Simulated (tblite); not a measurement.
Compound: methylisothiocyanate, C2H3NS.
SMILES: `C(=NC)=S`

Method: GFN2-xTB as coded in tblite; computed harmonic values from a numerical Hessian at the method's own geometry, unscaled. This tight-binding method is rough: wavenumbers can miss measured ones by several per cent, in bad cases by 10 to 20.

Harmonic wavenumbers (cm⁻¹): 54.7, 157.2, 308.8, 368.2, 747.4, 1079.0, 1105.0, 1216.8, 1391.3, 1442.9, 1452.8, 2234.3, 2958.5, 2965.0, 3001.1.

A = 110111, B = 2556, C = 2538 MHz; mass 72.999 u (most abundant isotopes); point group Cs, symmetry number 1.

Zero-point energy?

Half the sum of the wavenumbers: 10242 cm⁻¹ = 29.28 kcal/mol.

What is S at 298.15 K and 1 bar for an ideal gas of classical rigid rotors and harmonic oscillators?

Translation 38.81, rotation 23.62, vibration 10.15: S = 72.6 cal/(mol K).

And Cp and H(298.15 K) − H(0)?

Cp = 16.82 cal/(mol K), of which vibrations give 8.87 (their classical limit is 15 R = 29.8); H(298.15 K) − H(0) = 3.87 kcal/mol without the zero-point energy, 1.50 from vibrations.

Which modes carry the vibrational entropy at 298.15 K?

54.7 cm⁻¹: 4.64; 157.2 cm⁻¹: 2.58; 308.8 cm⁻¹: 1.37; 368.2 cm⁻¹: 1.09; 747.4 cm⁻¹: 0.25; 1079.0 cm⁻¹: 0.07 cal/(mol K); the other 9 give 0.15 together.

Blend soft modes into free rotors: weight 1/[1 + (100 cm⁻¹/ν̃)⁴] for the oscillator and the rest for a rotor with moment μB/(μ + B), μ = h/(8π²ν), B = 10⁻⁴⁴ kg m². What vibrational entropy results?

9.04 cal/(mol K) in place of 10.15, which changes −T·S at 298.15 K by +0.33 kcal/mol.

How do the functions run with temperature in this model?

```json
{"T (K)": "150", "S (cal/(mol K))": "62.3", "Cp (cal/(mol K))": "13.4", "H − H(0) (kcal/mol)": "1.63", "G − H(0) (kcal/mol)": "-7.72", "ln q(vib)": "1.23"}
{"T (K)": "250", "S (cal/(mol K))": "69.7", "Cp (cal/(mol K))": "15.7", "H − H(0) (kcal/mol)": "3.09", "G − H(0) (kcal/mol)": "-14.34", "ln q(vib)": "2.16"}
{"T (K)": "400", "S (cal/(mol K))": "77.9", "Cp (cal/(mol K))": "19.2", "H − H(0) (kcal/mol)": "5.71", "G − H(0) (kcal/mol)": "-25.44", "ln q(vib)": "3.41"}
{"T (K)": "600", "S (cal/(mol K))": "86.5", "Cp (cal/(mol K))": "23.5", "H − H(0) (kcal/mol)": "9.99", "G − H(0) (kcal/mol)": "-41.90", "ln q(vib)": "4.93"}
{"T (K)": "900", "S (cal/(mol K))": "96.9", "Cp (cal/(mol K))": "28.0", "H − H(0) (kcal/mol)": "17.76", "G − H(0) (kcal/mol)": "-69.48", "ln q(vib)": "7.01"}
```

q(vib) and H(0) count from the zero-point level.

Hindered rotation and anharmonicity are outside this model.
